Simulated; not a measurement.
A run for the program: R-CAM-B3LYP/def2-TZVPPD on CHN (SMILES C#N) with ghost functions. Files ending in .json are basis or fitting sets from the Basis Set Exchange.

Input:
```yaml
crystal:
  periodic: [false, false, false]
  atoms:
    - {symbol: C, position_ang: [0.57913136, -0.11062467, 4.04620699]}
    - {symbol: N, position_ang: [0.47791232, -0.16529508, 2.90678810]}
    - {symbol: H, position_ang: [0.67308599, -0.06002150, 5.10789478]}
basis:
  gaussian:
    orbitals: def2-TZVPPD.json
    ghost_atoms:
      - {symbol: S, position_ang: [0.21904765, 0.02306503, -0.80221055]}
      - {symbol: H, position_ang: [0.31103920, -0.04992053, 0.53737774]}
      - {symbol: H, position_ang: [-0.01054650, -1.29399874, -0.92292390]}
hamiltonian:
  xc: {name: CAM-B3LYP}
scf: {lower_state_search: off}
```

Program output:

```
WARN dft: RAYON_NUM_THREADS=2 ignored (pool sized by the plan → 2); use --threads N
Functional definition: CAM-B3LYP
these checks for a lower state are left out or cut short: stability, starts, cluster_reference, orbital_swaps, neighbouring_geometries, increment
integrals: 0.08 GiB planned
831 factors; their error is unknown
integrals: 0.12 GiB planned
252 factors; integrals over basis functions are off by at most 3.7e-5 eV
mean field: 0.66 GiB planned
mean field evaluation 1: about -2538.8836 eV, gradient 4.0e1 eV
mean field evaluation 2: about -2535.7385 eV, gradient 5.5e1 eV
mean field evaluation 4: about -2542.0043 eV, gradient 1.3e0 eV
mean field evaluation 8: about -2542.0098 eV, gradient 2.6e-1 eV
mean field -2542.00990668 eV, -93.4171410343 hartree, gradient 5.3e-6 eV, S^2 0.000000; 0 other end points of the search recorded, 0 dependent functions left out
reference -2542.00999775 eV, -93.4171443810 hartree; 7, 7 occupied and 169, 169 virtual orbitals, 831 factors
Total energy: -2542.00999775 eV, -93.4171443810 hartree
Checks for a lower state left out: stability, starts, cluster_reference, orbital_swaps, neighbouring_geometries, increment
```

Self-consistency was reached.

Cost: roughly 2.0 core-seconds.
